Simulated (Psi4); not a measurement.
# UM06-2X/def2-TZVP (ints tolerance 1e-06, sweep point 3) run of PH (SMILES [PH])

What is the vertical ionisation energy of PH at UM06-2X/def2-TZVP (ints tolerance 1e-06, sweep point 3)? 

The calculation is run with Psi4 1.11.

4 further runs of the same task are left out: 4 set aside as unsound or not needed.

## Step 1: The system as given

PH has 2 atoms, charge 0, and is taken as a triplet. SMILES: `[PH]`. The shape is that of a PBE0-D4/def2-TZVP optimisation.

Bond lengths: P1–H2 1.428 Å.

## Step 2: The energy at UM06-2X/def2-TZVP (ints tolerance 1e-06, sweep point 3)

Input file calc.in:

```
memory 1600 MB

molecule {
  0 3
  P      0.000000     0.000000    -0.014610
  H      0.000000     0.000000     1.413680
  units angstrom
  symmetry c1
}

set globals {
  reference uks
  puream true
  scf_type direct
  dft_radial_points 99
  dft_spherical_points 590
  ints_tolerance 1e-06
  maxiter 100
}

energy("m06-2x/def2-TZVP")
print_variables()
```

Launch:

```bash
$ psi4 -i calc.in -o calc.out -n 1
```

calc.out (excerpt; [...] marks lines left out):

```text
[...]
  Running in c1 symmetry.
[...]
  Nuclear repulsion =    5.557455530774563
[...]
  Multiplicity = 3
[...]
  Nalpha       = 9
  Nbeta        = 7
[...]
    Number of basis functions: 43
[...]
   @DF-UKS iter   1:  -341.84601957341471   -4.28966e-01   6.23382e-03 DIIS/ADIIS
[...]
   @UKS iter  10:  -341.86000132357032   -1.45510e-08   5.24261e-07 DIIS
[...]
   @S^2 Observed:                2.006927100E+00
[...]
    Orbital Energies [Eh]
    ---------------------
    Alpha Occupied:
       1A    -78.060505     2A     -6.870097     3A     -4.992325
       4A     -4.992325     5A     -4.982147     6A     -0.695324
       7A     -0.403018     8A     -0.301855     9A     -0.301855
    Alpha Virtual:
      10A      0.069402    11A      0.204148    12A      0.281576
      13A      0.281576    14A      0.289874    15A      0.292852
      16A      0.292852    17A      0.297933    18A      0.297933
      19A      0.462119    20A      0.594441    21A      1.213424
      22A      1.213428    23A      1.214956    24A      1.219811
      25A      1.219811    26A      1.224073    27A      1.224073
[...]
  @UKS Final Energy:  -341.86000132357032
   => Energetics <=
    Nuclear Repulsion Energy =              5.5574555307745630
    One-Electron Energy =                -483.3798081410832310
    Two-Electron Energy =                 147.1028724422120888
    DFT Exchange-Correlation Energy =     -11.1405211554737580
    Empirical Dispersion Energy =           0.0000000000000000
    VV10 Nonlocal Energy =                  0.0000000000000000
    Total Energy =                       -341.8600013235703159
[...]
 Multipole Moments:
 ------------------------------------------------------------------------------------
     Multipole            Electronic (a.u.)      Nuclear  (a.u.)        Total (a.u.)
 ------------------------------------------------------------------------------------
 L = 1.  Multiply by 2.5417464519 to convert [e a0] to [Debye]
 Dipole X            :         -0.0000000            0.0000000           -0.0000000
 Dipole Y            :         -0.0000000            0.0000000           -0.0000000
 Dipole Z            :         -1.1467526            1.3381952            0.1914426
 Magnitude           :                                                    0.1914426
[...]
```

Wall time 9.9 s (1 thread of AMD EPYC 7R43 (Zen 3), shared host); peak memory 0.54 GiB.

## Step 3: The doublet cation

Input file input.dat:

```
memory 1600 MB

molecule {
  1 2
  P      0.000000     0.000000    -0.014610
  H      0.000000     0.000000     1.413680
  symmetry c1
}

set globals {
  basis def2-TZVP
  reference uks
  puream true
  scf_type direct
  dft_radial_points 99
  dft_spherical_points 590
  ints_tolerance 1e-06
  maxiter 100
}

e = energy('m06-2x')
```

Launch:

```bash
$ psi4 -n 1 input.dat output.dat
```

output.dat (excerpt; [...] marks lines left out):

```text
[...]
  Running in c1 symmetry.
[...]
  Nuclear repulsion =    5.557455530774563
[...]
  Multiplicity = 2
[...]
  Nalpha       = 8
  Nbeta        = 7
[...]
    Number of basis functions: 43
[...]
   @DF-UKS iter   1:  -341.47148215178447   -5.44282e-02   5.23230e-03 ADIIS/DIIS
[...]
   @UKS iter   9:  -341.48900472498025   -8.14265e-09   2.78705e-07 DIIS
[...]
   @S^2 Observed:                7.537265060E-01
[...]
    Orbital Energies [Eh]
    ---------------------
    Alpha Occupied:
       1A    -78.454859     2A     -7.259629     3A     -5.380428
       4A     -5.375954     5A     -5.367782     6A     -1.013471
       7A     -0.713429     8A     -0.616674
    Alpha Virtual:
       9A     -0.436530    10A     -0.194961    11A     -0.039063
      12A      0.001055    13A      0.001329    14A      0.005668
      15A      0.012463    16A      0.031338    17A      0.040506
      18A      0.046919    19A      0.208068    20A      0.317734
      21A      0.896962    22A      0.901697    23A      0.905416
      24A      0.906108    25A      0.916663    26A      0.919674
[...]
  @UKS Final Energy:  -341.48900472498025
   => Energetics <=
    Nuclear Repulsion Energy =              5.5574555307745630
    One-Electron Energy =                -477.5331437381880733
    Two-Electron Energy =                 141.4828820008599735
    DFT Exchange-Correlation Energy =     -10.9961985184267164
    Empirical Dispersion Energy =           0.0000000000000000
    VV10 Nonlocal Energy =                  0.0000000000000000
    Total Energy =                       -341.4890047249801910
[...]
 Multipole Moments:
 ------------------------------------------------------------------------------------
     Multipole            Electronic (a.u.)      Nuclear  (a.u.)        Total (a.u.)
 ------------------------------------------------------------------------------------
 L = 1.  Multiply by 2.5417464519 to convert [e a0] to [Debye]
 Dipole X            :         -0.0000000            0.0000000           -0.0000000
 Dipole Y            :          0.0000000            0.0000000            0.0000000
 Dipole Z            :         -0.9901258            1.3381952            0.3480694
 Magnitude           :                                                    0.3480694
[...]
```

Wall time 9.6 s (1 thread of AMD EPYC 7R43 (Zen 3), shared host); peak memory 0.54 GiB.

## Step 4: Results

Level: UM06-2X/def2-TZVP (ints tolerance 1e-06, sweep point 3).

| quantity | value |
| --- | --- |
| triplet PH: total energy | -341.86000 Eh |
| triplet PH: dipole moment | 0.49 D |
| triplet PH: HOMO energy (highest over α and β) | -8.21 eV |
| triplet PH: LUMO energy (lowest over α and β) | -2.43 eV |
| triplet PH: ⟨S²⟩ | 2.007 |
| doublet cation: total energy | -341.48900 Eh |
| doublet cation: HOMO energy (highest over α and β) | -16.78 eV |
| doublet cation: LUMO energy (lowest over α and β) | -11.88 eV |
| doublet cation: ⟨S²⟩ | 0.754 |
| vertical ionisation energy (to the doublet cation) | 10.095 eV |

What this shows: The vertical ionisation energy comes to 10.10 eV (233 kcal/mol).
